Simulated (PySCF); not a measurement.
C3H9FN2.
Atom-mapped SMILES: `[NH2:1][CH2:2][C@@H:3]([NH2:4])[CH2:5][F:6]` (hydrogens: H7, H8 on N1; H9, H10 on C2; H11 on C3; H12, H13 on N4; H14, H15 on C5)

Level of theory: PBE0-D3(BJ)/def2-SVP geometry optimisation, gas phase (PySCF 2.14.0).

Q: Give the optimised bond lengths and angles.

A: 
```
          bond  length (Å)
         N1–C2       1.449
         C2–C3       1.533
         C3–N4       1.447
         C3–C5       1.511
         C5–F6       1.382
  N1–H7, N1–H8       1.017
         C2–H9       1.102
        C2–H10       1.112
        C3–H11       1.109
N4–H12, N4–H13       1.021
        C5–H14       1.103
        C5–H15       1.102
```

Bonds in one row agree within 0.01 Å and their mean is given. A selection of angles:
```
     angle  degrees
  C2–N1–H7    111.4
  H7–N1–H8    106.7
  N1–C2–C3    109.9
  N1–C2–H9    108.7
 N1–C2–H10    114.5
  C3–C2–H9    107.6
 C3–C2–H10    109.3
 H9–C2–H10    106.5
  C2–C3–N4    113.5
  C2–C3–C5    111.5
 C2–C3–H11    107.6
  N4–C3–C5    109.7
 N4–C3–H11    108.3
 C5–C3–H11    105.9
 C3–N4–H12    107.9
H12–N4–H13    105.4
  C3–C5–F6    109.8
 C3–C5–H14    111.3
 C3–C5–H15    109.9
 F6–C5–H14    108.2
 F6–C5–H15    108.1
H14–C5–H15    109.5
```

Dihedral angles: N1–C2–C3–N4 53° (synclinal); C2–C3–C5–F6 -62° (synclinal).

N4 (primary amine nitrogen) is pyramidal (angles 107.9°, 107.0° and 105.4°, sum 320.3°, 0.42 Å off the plane of its three neighbours). H13 on N4 lies 2.36 Å from N1, 4 bonds away (angle at H 110°; Bondi radii sum to 2.75 Å). Of the pairs four or more bonds apart, those above aside, F6···H12 is among the closest relative to their van der Waals radii: 2.44 Å, 91 % of the sum of Bondi's values. N1 (primary amine nitrogen) is pyramidal (angles 111.4°, 110.7° and 106.7°, sum 328.8°, 0.37 Å off the plane of its three neighbours). The 2 C–C bonds span 1.511 Å (C3–C5, drawn single) to 1.533 Å (C2–C3, drawn single), a spread of 0.022 Å.

Point group: C1 (no symmetry element, even within 0.4 Å). Whether it is a minimum is left open (no frequencies). One conformer, not necessarily the lowest (H–N1–C2–C3 -166° and 75°, N1–C2–C3–N4 53°, C2–C3–N4–H 72° and -41°, C2–C3–C5–F6 -62°).

Rough CPU time on one thread of a shared machine: about 40 s. These figures are those of the optimisation.

Time and hardware: the PBE0-D3(BJ)/def2-SVP geometry optimisation behind this (15 atoms in its input) needed 44 s on one thread (processor not recorded).
